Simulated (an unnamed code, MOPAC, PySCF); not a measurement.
Complex: CH4 (SMILES C) (first 5 atoms) with C2H4 (SMILES C=C); geometry from B3LYP-D3(BJ)/def2-TZVP, rigid monomers moved along the line of their centres of mass till C1···H10 is 2.75 Å.
(charge 0, multiplicity 1):
```xyz
11

C     -0.02385     0.00879    -0.10416
H     -0.36699     1.00581    -0.37762
H      0.89607     0.08771     0.47345
H     -0.78793    -0.48644     0.49343
H      0.16272    -0.57005    -1.00766
C      0.23513    -0.63039     3.41906
C     -0.20178     0.61809     3.34871
H      0.41199    -1.11965     4.36931
H      0.43415    -1.21397     2.52857
H     -0.37790     1.10588     2.39799
H     -0.40092     1.20263     4.23883
```

Counterpoise-corrected where a basis set is named; no monomer relaxation. Rows marked so take none.

Cores are frozen in the correlated methods. CBS: X⁻³ extrapolation of the correlation energy, Hartree–Fock from the larger set. Rows in 3-21G, 6-31G* carry no dispersion term and start afresh at each structure (6-31G* with six Cartesian d functions). MP2/6-31G* freezes PySCF's default core. The state that PM3, PM6 reach isn't checked.

Codes used: unnamed code; MOPAC for PM3, PM6 (differences of heats of formation); PySCF for 3-21G rows, 6-31G* rows, the dispersion terms. Values without a source in brackets are computed.

Other levels give for the interaction energy: PBE/def2-TZVPPD 0.35; B3LYP/def2-TZVPPD 1.12; B3LYP-D3(BJ)/def2-TZVPPD -0.57; wB97M-V/def2-TZVPPD -0.54; MP2/CBS(aug-cc-pVDZ, aug-cc-pVTZ) + ΔCCSD(T)/aug-cc-pVDZ -0.68 kcal/mol.

Task: What do these common cheap choices give for the same quantity: PM3, PM6, HF/3-21G (no counterpoise), HF/6-31G*, HF/6-31G* (no counterpoise), BP86/6-31G* (no counterpoise), B3LYP/6-31G*, MP2/6-31G* (no counterpoise)?

Result: PM3 -0.85; PM6 -0.09; HF/3-21G (no counterpoise) 0.99; HF/6-31G* 1.62; HF/6-31G* (no counterpoise) 1.31; BP86/6-31G* (no counterpoise) 1.04; B3LYP/6-31G* 1.08; MP2/6-31G* (no counterpoise) 0.03 kcal/mol. They span -0.85 to 1.62 kcal/mol.
